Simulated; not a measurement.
One geometry of the cluster C4H2⁺, several levels of theory.

```yaml
crystal:
  periodic: [false, false, false]
  atoms:
    - {symbol: C, position_ang: [1.130339, -0.130719, -0.170935]}
    - {symbol: C, position_ang: [0.088491, 0.792305, -0.020753]}
    - {symbol: C, position_ang: [-1.130316, 0.130721, 0.171063]}
    - {symbol: C, position_ang: [-0.088576, -0.792312, 0.020163]}
    - {symbol: H, position_ang: [-2.196086, 0.253909, 0.332468]}
    - {symbol: H, position_ang: [2.196158, -0.253904, -0.332005]}
basis:
  gaussian: {orbitals: def2-TZVP, initial_orbitals: start.molden}
total_charge: 1
magnetization: {spin_polarized: true, initial_magnetization: 1}
hamiltonian: {xc: r2scan, dispersion: d4}
scf: {omitted_lower_state_checks: [starts]}
output: {orbitals: {seedname: orbitals}}
```

The file start.molden holds the orbitals of an earlier run on this structure, at another level or in another basis.

```sh
$ dft run in.yaml --threads 4 --pin off --events-out ev --progress --plain --max-ram 3916MiB
```

It prints (some lines left out):

```
Functional definition: r2SCAN
808 factors; their error is unknown
mean field evaluation 1: about -4164.9007 eV, gradient 3.0e0 eV
mean field evaluation 2: about -4164.9270 eV, gradient 2.8e-2 eV
mean field evaluation 4: about -4164.9106 eV, gradient 3.2e-4 eV
mean field evaluation 8: about -4164.9106 eV, gradient 2.0e-5 eV
mean field -4164.91061212 eV, -153.0576419177 hartree, gradient 2.0e-5 eV, S^2 0.774384; 0 other end points of the search recorded, 0 dependent functions left out
reference -4164.91062346 eV, -153.0576423343 hartree; 13, 12 occupied and 123, 124 virtual orbitals, 808 factors
Total energy: -4164.92885107 eV, -153.0583121865 hartree
Checks for a lower state left out: starts
```

Hardware: 4 threads of Arm Neoverse V2 on a shared host. Wall time 1.9 s.

As the first input, with `hamiltonian: {xc: pbe0, dispersion: d4}` (abridged; 1.4 s):

```
Functional definition: PBE0
mean field -4162.09410561 eV, -152.9541372123 hartree, gradient 1.1e-5 eV, S^2 0.769317
Total energy: -4162.16081527 eV, -152.9565887472 hartree
Checks for a lower state left out: starts
```

First input, but with `hamiltonian: {xc: {name: wB97M-V}}` (abridged; 3.1 s):

```
Functional definition: wB97M-V
mean field -4165.62944579 eV, -153.0840585677 hartree, gradient 1.1e-5 eV, S^2 0.765625
Total energy: -4165.62948365 eV, -153.0840599589 hartree
Checks for a lower state left out: starts
```

First input, but with `hamiltonian: {xc: pbe, dispersion: d4}`, `output: {forces: true, orbitals: {seedname: orbitals}}` (abridged; 1.1 s):

```
Functional definition: PBE
mean field -4161.95737062 eV, -152.9491122944 hartree, gradient 1.9e-5 eV, S^2 0.759462
Total energy: -4162.03878300 eV, -152.9521041440 hartree
Atom 0 force     0.002130    -0.000091    -0.002375 eV/Å
Atom 1 force    -0.001691    -0.015895     0.002810 eV/Å
Atom 2 force    -0.002740     0.000055    -0.001635 eV/Å
Atom 3 force     0.002409     0.015936     0.001905 eV/Å
Atom 4 force    -0.008490     0.001178     0.000922 eV/Å
Atom 5 force     0.008383    -0.001184    -0.001627 eV/Å
Dipole moment:     0.000004     0.000000     0.000029 e Å
Checks for a lower state left out: starts
```

As the first input, with `gaussian: {orbitals: def2-TZVPP, initial_orbitals: start.molden}`, `correlation: {method: ccsd_t}`, `scf: {omitted_lower_state_checks: [starts, cluster_reference]}` and without the key `hamiltonian` (abridged; 27 s):

```
Functional definition: HF
mean field evaluation 16: about -4141.3593 eV, gradient 1.9e-1 eV
mean field -4141.35985639 eV, -152.1921676078 hartree, gradient 2.6e-6 eV, S^2 0.877821; 1 other end points of the search recorded, 0 dependent functions left out
4 core orbitals not correlated: weight in the atoms' cores, before any rotation towards them, 1.000 or more for the frozen orbitals, at most 0.000 for the correlated occupied ones
second order -14.98721399 eV of doubles, -0.00000000 eV of singles
cycle   1  -14.80244544 eV  change    1.8e-1 eV  update   1.2e-1
cycle   2  -15.36936904 eV  change   -5.7e-1 eV  update   4.3e-2
cycle   3  -15.53468018 eV  change   -1.7e-1 eV  update   2.7e-2
cycle   4  -15.53635974 eV  change   -1.7e-3 eV  update   1.1e-2
cycle   5  -15.53968542 eV  change   -3.3e-3 eV  update   5.6e-3
cycle   6  -15.54175076 eV  change   -2.1e-3 eV  update   2.6e-3
cycle   7  -15.54204871 eV  change   -3.0e-4 eV  update   9.1e-4
cycle   8  -15.54253781 eV  change   -4.9e-4 eV  update   2.9e-4
cycle   9  -15.54248974 eV  change    4.8e-5 eV  update   9.2e-5
cycle  10  -15.54242270 eV  change    6.7e-5 eV  update   3.6e-5
cycle  11  -15.54246960 eV  change   -4.7e-5 eV  update   1.4e-5
cycle  12  -15.54246111 eV  change    8.5e-6 eV  update   5.6e-6
perturbative correction -0.95510470 eV, -0.0350994502 hartree
Total energy: -4157.85742220 eV, -152.7984419689 hartree
Checks for a lower state left out: starts, cluster_reference
```

As the first input, with `hamiltonian: {xc: {name: LC-wPBE}}` (abridged; 1.3 s):

```
Functional definition: LC-wPBE
mean field -4163.62485796 eV, -153.0103913236 hartree, gradient 1.0e-5 eV, S^2 0.779679
Total energy: -4163.62485796 eV, -153.0103913238 hartree
Checks for a lower state left out: starts
```

Geometry: PBE-D4/def2-TZVP.

LC-ωPBE has ω = 0.4 bohr⁻¹. Correlated methods freeze 4 core orbitals. At CCSD(T)/def2-TZVPP the charge 1 doublet is spin-contaminated (final ⟨S²⟩ up to 0.88, 0.75 for a pure state). Another isomer (doublet) lies 0.76 eV lower at PBE0-D4/def2-TZVP; other spin states weren't run for this one.
